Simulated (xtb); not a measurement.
# C3H5FO2 (SMILES C=C(O)OCF) at GFN1-xTB (ddCOSMO acetonitrile)

Wanted: a geometry optimisation of C3H5FO2. Input form: a Python script.

Program for the calculation: xtb 6.7.1.

1 further run of the same task is left out (it didn't finish).

## 1. The system as given

C3H5FO2: 11 atoms, total charge 0, spin state singlet. SMILES: `C=C(O)OCF`. The shape is built from the SMILES string. This is one conformer, not always the lowest. The run starts from this shape.

Bond lengths: C1–C2 1.337 Å, C2–O3 1.374 Å, C2–O4 1.368 Å, O4–C5 1.419 Å, C5–F6 1.361 Å, C1–H7 1.087 Å, C1–H8 1.081 Å, O3–H9 0.974 Å, C5–H10 1.094 Å, C5–H11 1.094 Å. Some angles: C1–C2–O3 117.7°, C1–C2–O4 127.1°, O3–C2–O4 115.2°, C2–O4–C5 117.4°, O4–C5–F6 106.6°, C2–C1–H7 119.3°, C2–C1–H8 124.3°, C2–O3–H9 103.9°, O4–C5–H10 111.5°, O4–C5–H11 111.5°.

## 2. A geometry optimisation at GFN1-xTB (ddCOSMO acetonitrile)

The input, xcontrol:

```
$opt
   exact rf
$end
```

The input, mol.xyz:

```xyz
11

C     -1.235699   -0.821202   -0.110811
C     -0.767581    0.409464    0.123567
O     -1.681803    1.403311    0.376631
O      0.541590    0.804325    0.141547
C      1.526389   -0.185356   -0.114133
F      2.733304    0.438917   -0.043111
H     -2.308371   -0.994538   -0.094121
H     -0.613339   -1.679973   -0.321218
H     -1.132706    2.195983    0.515369
H      1.425427   -0.600354   -1.121632
H      1.512789   -0.970578    0.647911
```

The input, calc.py:

```python
from pathlib import Path
import subprocess as sp
from rdkit import Chem
from rdkit.Chem import AllChem

smiles = "C=C(O)OCF"
m = Chem.AddHs(Chem.MolFromSmiles(smiles))
params = AllChem.ETKDGv3()
params.randomSeed = 343
AllChem.EmbedMolecule(m, params)
AllChem.MMFFOptimizeMolecule(m)
Path("mol.xyz").write_text(Chem.MolToXYZBlock(m))

cmd = ["xtb", "mol.xyz", "--input", "xcontrol", "--pop", "--wbo", "--chrg", "0", "--gfn", "1", "--opt", "--cosmo", "acetonitrile"]
with open("xtb.out", "w") as log:
    sp.run(cmd, stdout=log, stderr=sp.DEVNULL)
print(open("xtb.out").read())
```

Started as:

```
$ python calc.py
```

What it wrote:

```text
* xtb version 6.7.1
[...]
      * Solvation model:               COSMO
        Solvent                        acetonitrile
[...]
        Solvent mass                       4.1050E+01 g/mol
[...]
          :  # basis functions                  34          :
[...]
          :  # electrons                        36          :
[...]
          :  Hamiltonian                  GFN1-xTB          :
[...]
          :  net charge                          0          :
          :  unpaired electrons                  0          :
[...]
   *** convergence criteria satisfied after 11 iterations ***
[...]
   *** GEOMETRY OPTIMIZATION CONVERGED AFTER 6 ITERATIONS ***
[...]
   *** convergence criteria satisfied after 3 iterations ***
[...]
         ::                     SUMMARY                     ::
         :::::::::::::::::::::::::::::::::::::::::::::::::::::
         :: total energy             -23.581911579565 Eh    ::
         :: w/o Gsasa/hb/shift       -23.570888339612 Eh    ::
         :: gradient norm              0.000509791333 Eh/a0 ::
         :: HOMO-LUMO gap              5.436954774477 eV    ::
         ::.................................................::
         :: SCC energy               -23.751713148576 Eh    ::
         :: -> electrostatic           0.101867724755 Eh    ::
         :: -> Gsolv                  -0.021042850797 Eh    ::
         ::    -> Gelec               -0.010019610844 Eh    ::
         ::    -> Gsasa               -0.011023239954 Eh    ::
         ::    -> Ghb                  0.000000000000 Eh    ::
         ::    -> Gshift               0.000000000000 Eh    ::
         :: repulsion energy           0.172872272216 Eh    ::
         :: dispersion energy         -0.003070703205 Eh    ::
         :: halogen bond corr.         0.000000000000 Eh    ::
[...]
        18        2.0000           -0.4146390             -11.2829 (HOMO)
        19                         -0.2148346              -5.8459 (LUMO)
[...]
          | TOTAL ENERGY              -23.581911579565 Eh   |
          | GRADIENT NORM               0.000509791333 Eh/α |
          | HOMO-LUMO GAP               5.436954774477 eV   |
           -------------------------------------------------
[...]
```

It also wrote xtbopt.xyz:

```text
11
 energy: -23.581911579565 gnorm: 0.000509791333 xtb: 6.7.1 (unknown-commit)
C           -1.27170261258352       -0.84417025383828       -0.11240009423503
C           -0.80364962475156        0.37796285685131        0.11877995736806
O           -1.61267816954053        1.42747920390440        0.37029749156973
O            0.50918554963860        0.75673799459579        0.13839902274707
C            1.52131229915468       -0.18048306614515       -0.11269224073640
F            2.69249567671280        0.50411891768405       -0.02948916507637
H           -2.33492842004588       -1.01621993696496       -0.10101412271286
H           -0.62610075163848       -1.67992798533870       -0.31455490946537
H           -1.07114983104252        2.21920780582911        0.52104263803964
H            1.45190531854908       -0.59352280755107       -1.12886041315869
H            1.54531056554733       -0.97118372902650        0.65049083566020
```

Run time: 0.61 s. Hardware: 1 thread of Arm Neoverse V1, shared host.

Step by step:

```csv
step,energy from the first frame kept (eV)
0,0.0000
1,-0.0616
2,-0.0783
3,-0.0802
4,-0.0810
5,-0.0811
```

After the run. Bond lengths: C1–C2 1.329 Å, C2–O3 1.349 Å, C2–O4 1.367 Å, O4–C5 1.402 Å, C5–F6 1.359 Å, C1–H7 1.077 Å, C1–H8 1.075 Å, O3–H9 0.971 Å, C5–H10 1.099 Å, C5–H11 1.099 Å. Some angles: C1–C2–O3 122.5°, C1–C2–O4 126.6°, O3–C2–O4 111.0°, C2–O4–C5 120.4°, O4–C5–F6 105.9°, C2–C1–H7 119.5°, C2–C1–H8 122.4°, C2–O3–H9 109.2°, O4–C5–H10 111.8°, O4–C5–H11 111.9°.

## 3. Outcome

Level: GFN1-xTB (ddCOSMO acetonitrile).

```
                  quantity         value
   total energy at the end  -23.58191 Eh
             dipole moment        1.37 D
               HOMO energy     -11.28 eV
               LUMO energy      -5.85 eV
             HOMO–LUMO gap       5.44 eV
         dispersion energy  -8.06 kJ/mol
solvent term in the energy  -55.2 kJ/mol
```

What this shows: At the final geometry: Bond lengths: C1–C2 1.329 Å, C2–O3 1.349 Å, C2–O4 1.367 Å, O4–C5 1.402 Å, C5–F6 1.359 Å, C1–H7 1.077 Å, C1–H8 1.075 Å, O3–H9 0.971 Å, C5–H10 1.099 Å, C5–H11 1.099 Å. Some angles: C1–C2–O3 122.5°, C1–C2–O4 126.6°, O3–C2–O4 111.0°, C2–O4–C5 120.4°, O4–C5–F6 105.9°, C2–C1–H7 119.5°, C2–C1–H8 122.4°, C2–O3–H9 109.2°, O4–C5–H10 111.8°, O4–C5–H11 111.9°. The optimisation took 6 steps and changed the energy by -0.081 eV.
